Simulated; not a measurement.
Results of r²SCAN (PAW) for zinc-blende AgI (metastable phase).

Run with plane-wave cutoff 600 eV, 10×10×10 k mesh, finite displacements, no spin polarisation, scalar-relativistic PAW data made under PBE.

Computed at the level's own relaxed cell.

Space group F-43m (No. 216); a = b = c = 6.5763 Å, α = β = γ = 90.00°

| atom | site | symmetry | x | y | z |
|---|---|---|---|---|---|
| Ag | 4a | -43m | 0.0000 | 0.0000 | 0.0000 |
| I | 4c | -43m | 0.2500 | 0.2500 | 0.2500 |
(The calculation used a cell of 2 atoms; values per cell refer to that cell.)

Harmonic phonon frequencies (cm⁻¹; i marks an imaginary mode; at Γ without the LO shift):

| q point | frequencies |
|---|---|
| Γ | 0 0 0 96 96 96 |
| X | 22 22 86 105 112 112 |
| L | 17 17 72 104 104 116 |

With the long-range field the LO mode at Γ lies at 115 cm⁻¹.

No imaginary mode appears at these points.
